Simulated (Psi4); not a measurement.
# C3H8O (1-propanol): HF/3-21G

Aim: the vertical ionisation energy of C3H8O (1-propanol) at HF/3-21G, from 2 runs. 

Program for the calculation: Psi4 1.11.

2 further runs of the same task are left out: 2 set aside as unsound or not needed.

## 1. The molecule

C3H8O has 12 atoms, charge 0, and is taken as a singlet. SMILES: `CCCO`. Geometry: relaxed at PBE0-D4/def2-TZVP. This is one conformer, not always the lowest.

Bond lengths: C1–C2 1.519 Å, C2–C3 1.516 Å, C3–O4 1.412 Å, C1–H5 1.094 Å, C1–H6 1.092 Å, C1–H7 1.093 Å, C2–H8 1.097 Å, C2–H9 1.094 Å, C3–H10 1.101 Å, C3–H11 1.094 Å, O4–H12 0.961 Å. Some angles: C1–C2–C3 112.3°, C2–C3–O4 113.3°, C1–C2–H8 109.7°, C1–C2–H9 110.5°, C3–C2–H8 109.0°, C3–C2–H9 108.6°, C2–C1–H5 111.3°, C2–C1–H6 111.4°, C2–C1–H7 111.1°, C2–C3–H10 109.8°.

## 2. Energy and gradient at HF/3-21G

File c3h8o.py:

```python
import psi4

psi4.set_memory(1600000000)
psi4.set_num_threads(1)
psi4.set_output_file('run.log', False)

mol = psi4.geometry("""
C
C 1 1.518951
C 2 1.515906 1 112.31324
O 3 1.411653 2 113.30997 1 177.53098
H 1 1.093533 2 111.33851 3 59.44255
H 1 1.0916 5 107.62485 2 -122.37534
H 1 1.09347 6 107.61343 5 115.63152
H 2 1.097436 3 108.99142 4 -60.67967
H 2 1.094462 8 106.55232 3 -116.9784
H 3 1.100563 4 110.9693 2 -124.00412
H 3 1.093698 10 106.93314 4 114.80115
H 4 0.960612 3 108.21045 11 179.75885
symmetry c1
""")

psi4.set_options({
    'basis': '3-21G',
    'puream': True,
    'e_convergence': 1e-09,
    'd_convergence': 1e-08,
    'scf_type': 'pk',
})

energy_value, wavefunction = psi4.gradient("hf", return_wfn=True)
psi4.oeprop(wavefunction, "WIBERG_LOWDIN_INDICES", "QUADRUPOLE", "DIPOLE")
print('gradient / Eh bohr^-1')
print(energy_value.np.round(6))
print(f'energy = {wavefunction.energy():.10f} Eh')
for k, v in sorted(psi4.core.scalar_variables().items()):
    print(f'{k:45s} {v:18.10f}')
```

Run with:

```bash
$ python c3h8o.py
```

run.log:

```text
[...]
  Running in c1 symmetry.
[...]
  Nuclear repulsion =  130.787053446471106
[...]
  Multiplicity = 1
[...]
  Nalpha       = 17
  Nbeta        = 17
[...]
    Number of basis functions: 52
[...]
   @RHF iter   1:  -191.95947228316464   -7.57177e-01   7.37962e-03 DIIS/ADIIS
[...]
   @RHF iter  11:  -192.04120177770227   -1.36424e-12   3.81459e-09 DIIS
[...]
    Orbital Energies [Eh]
    ---------------------
    Doubly Occupied:
       1A    -20.436999     2A    -11.214530     3A    -11.166768
       4A    -11.162900     5A     -1.352668     6A     -1.062092
       7A     -0.918003     8A     -0.817883     9A     -0.684369
      10A     -0.634231    11A     -0.594831    12A     -0.582457
      13A     -0.542991    14A     -0.500409    15A     -0.490912
      16A     -0.457820    17A     -0.421469
[...]
  @RHF Final Energy:  -192.04120177770227
   => Energetics <=
    Nuclear Repulsion Energy =            130.7870534464711056
    One-Electron Energy =                -519.5738451595009337
    Two-Electron Energy =                 196.7455899353275868
    Total Energy =                       -192.0412017777022697
[...]
  -Total Gradient:
     Atom            X                  Y                   Z
    ------   -----------------  -----------------  -----------------
       1       -0.000105753048     0.000920667520     0.016703100581
       2       -0.000197055637    -0.015804998776    -0.012515420329
       3       -0.003555309409     0.022022657985     0.025750452227
       4       -0.001544924942    -0.002147132328    -0.015614847653
       5       -0.004055910747    -0.002596560687    -0.002592946368
       6       -0.000031357565     0.004952284175    -0.002550492992
       7        0.004235720670    -0.002603707438    -0.002642356904
       8       -0.004598427943     0.002870867547     0.002619343584
       9        0.005076503022     0.003948207460     0.002444036257
      10       -0.006048713163    -0.004816120652    -0.001640183356
      11        0.006912584111    -0.004841216496    -0.001819983381
      12        0.003912644652    -0.001904948311    -0.008140701666
[...]
 Multipole Moments:
 ------------------------------------------------------------------------------------
     Multipole            Electronic (a.u.)      Nuclear  (a.u.)        Total (a.u.)
 ------------------------------------------------------------------------------------
 L = 1.  Multiply by 2.5417464519 to convert [e a0] to [Debye]
 Dipole X            :          0.1514147           -0.6820214           -0.5306067
 Dipole Y            :         -1.4718929            1.8740003            0.4021074
 Dipole Z            :          3.8774439           -4.3526724           -0.4752285
 Magnitude           :                                                    0.8179706
 L = 2.  Multiply by 1.3450342976 to convert [e a0^2] to [Debye ang]
 Quadrupole XX       :        -37.4812407           18.5052066          -18.9760340
 Quadrupole XY       :          0.8015971           -0.5941663            0.2074308
[...]
```

On the terminal:

```text
gradient / Eh bohr^-1
[[-1.0600e-04  9.2100e-04  1.6703e-02]
 [-1.9700e-04 -1.5805e-02 -1.2515e-02]
 [-3.5550e-03  2.2023e-02  2.5750e-02]
 [-1.5450e-03 -2.1470e-03 -1.5615e-02]
 [-4.0560e-03 -2.5970e-03 -2.5930e-03]
 [-3.1000e-05  4.9520e-03 -2.5500e-03]
 [ 4.2360e-03 -2.6040e-03 -2.6420e-03]
 [-4.5980e-03  2.8710e-03  2.6190e-03]
 [ 5.0770e-03  3.9480e-03  2.4440e-03]
 [-6.0490e-03 -4.8160e-03 -1.6400e-03]
 [ 6.9130e-03 -4.8410e-03 -1.8200e-03]
 [ 3.9130e-03 -1.9050e-03 -8.1410e-03]]
energy = -192.0412017777 Eh
CURRENT ENERGY                                   -192.0412017777
CURRENT REFERENCE ENERGY                         -192.0412017777
DD SOLVATION ENERGY                                 0.0000000000
HF KINETIC ENERGY                                 191.6808209252
HF POTENTIAL ENERGY                              -383.7220227029
HF TOTAL ENERGY                                  -192.0412017777
HF VIRIAL RATIO                                     2.0018801091
NUCLEAR REPULSION ENERGY                          130.7870534465
ONE-ELECTRON ENERGY                              -519.5738451595
PCM POLARIZATION ENERGY                             0.0000000000
PE ENERGY                                           0.0000000000
SCF ITERATION ENERGY                             -192.0412017777
SCF ITERATIONS                                     11.0000000000
SCF TOTAL ENERGY                                 -192.0412017777
TWO-ELECTRON ENERGY                               196.7455899353
```

Wall time 1.2 s (1 thread of AMD EPYC 9R45 (Zen 5), shared host); peak memory 0.19 GiB.

## 3. The doublet cation: the energy at UHF/3-21G

File calc.py:

```python
import psi4

psi4.set_memory(1600000000)
psi4.set_num_threads(1)
psi4.core.set_output_file('psi4.out', False)

m = psi4.geometry("""
1 2
C     -0.969100     1.139200    -0.250500
C     -0.161900     0.113800     0.526800
C      0.802100    -0.651000    -0.358500
O      1.602700    -1.571400     0.351900
H     -1.556100     0.666100    -1.042600
H     -1.662800     1.676100     0.399200
H     -0.316500     1.879500    -0.721400
H     -0.839700    -0.597900     1.015100
H      0.408200     0.599300     1.325000
H      0.247500    -1.152600    -1.166000
H      1.500700     0.042600    -0.835000
H      1.022000    -2.198800     0.790000
symmetry c1
no_reorient
no_com
""")

psi4.set_options({
    'basis': '3-21G',
    'reference': 'uhf',
    'puream': True,
    'e_convergence': 1e-09,
    'd_convergence': 1e-08,
    'scf_type': 'pk',
    'maxiter': 200,
})

E, wfn = psi4.energy('scf', molecule=m, return_wfn=True)
psi4.oeprop(wfn, 'WIBERG_LOWDIN_INDICES', 'LOWDIN_CHARGES', 'MAYER_INDICES')
print('E =', round(E, 9))
```

Run with:

```bash
$ python calc.py
```

psi4.out:

```text
[...]
  Running in c1 symmetry.
[...]
  Nuclear repulsion =  130.787040559122971
[...]
  Multiplicity = 2
[...]
  Nalpha       = 17
  Nbeta        = 16
[...]
    Number of basis functions: 52
[...]
   @UHF iter   1:  -191.57794393379328   -3.75650e-01   6.30300e-03 DIIS/ADIIS
[...]
   @UHF iter  21:  -191.70569117852352   -1.36424e-12   7.43154e-09 DIIS
[...]
   @S^2 Observed:                7.588227549E-01
[...]
    Orbital Energies [Eh]
    ---------------------
    Alpha Occupied:
       1A    -20.951037     2A    -11.487779     3A    -11.390716
       4A    -11.335956     5A     -1.833952     6A     -1.305382
       7A     -1.186887     8A     -1.082372     9A     -1.067585
      10A     -0.998695    11A     -0.962285    12A     -0.855621
      13A     -0.781810    14A     -0.752632    15A     -0.720424
      16A     -0.683366    17A     -0.669043
    Alpha Virtual:
      18A     -0.029025    19A      0.065175    20A      0.088378
      21A      0.104347    22A      0.152413    23A      0.165630
      24A      0.168063    25A      0.201067    26A      0.205497
[...]
  @UHF Final Energy:  -191.70569117852352
   => Energetics <=
    Nuclear Repulsion Energy =            130.7870405591229712
    One-Electron Energy =                -510.1846566432815848
    Two-Electron Energy =                 187.6919249056350623
    Total Energy =                       -191.7056911785235229
  UHF NO Occupations:
  HONO-2 :   15  A 1.9986524
  HONO-1 :   16  A 1.9983801
[...]
 Multipole Moments:
 ------------------------------------------------------------------------------------
     Multipole            Electronic (a.u.)      Nuclear  (a.u.)        Total (a.u.)
 ------------------------------------------------------------------------------------
 L = 1.  Multiply by 2.5417464519 to convert [e a0] to [Debye]
 Dipole X            :        -17.2870497           18.2386917            0.9516420
 Dipole Y            :         13.2881574          -15.2026577           -1.9145003
 Dipole Z            :         -3.6628065            3.9425356            0.2797291
 Magnitude           :                                                    2.1561963
[...]
```

Standard output:

```text
E = -191.705691179
```

Run time: 1 s. Hardware: 1 thread of AMD EPYC 9R45 (Zen 5), shared host; peak memory 0.19 GiB.

## 4. What came out

Level: HF/3-21G.

```
                                          quantity          value
                       singlet C3H8O: total energy  -192.04120 Eh
                      singlet C3H8O: dipole moment         2.08 D
                        singlet C3H8O: HOMO energy      -11.47 eV
                        singlet C3H8O: LUMO energy        7.09 eV
                      singlet C3H8O: HOMO–LUMO gap       18.56 eV
           singlet C3H8O: largest force on an atom     1.752 eV/Å
                      doublet cation: total energy  -191.70569 Eh
doublet cation: HOMO energy (highest over α and β)      -18.18 eV
 doublet cation: LUMO energy (lowest over α and β)       -6.59 eV
                              doublet cation: ⟨S²⟩          0.759
vertical ionisation energy (to the doublet cation)       9.130 eV
```

What this shows: The vertical ionisation energy comes to 9.13 eV (211 kcal/mol). The largest force (singlet C3H8O) is 1.75 eV/Å: the shape isn't a stationary point for this species at this level. The negative HOMO energy of the first species, 11.47 eV, lies 2.34 eV above that difference.
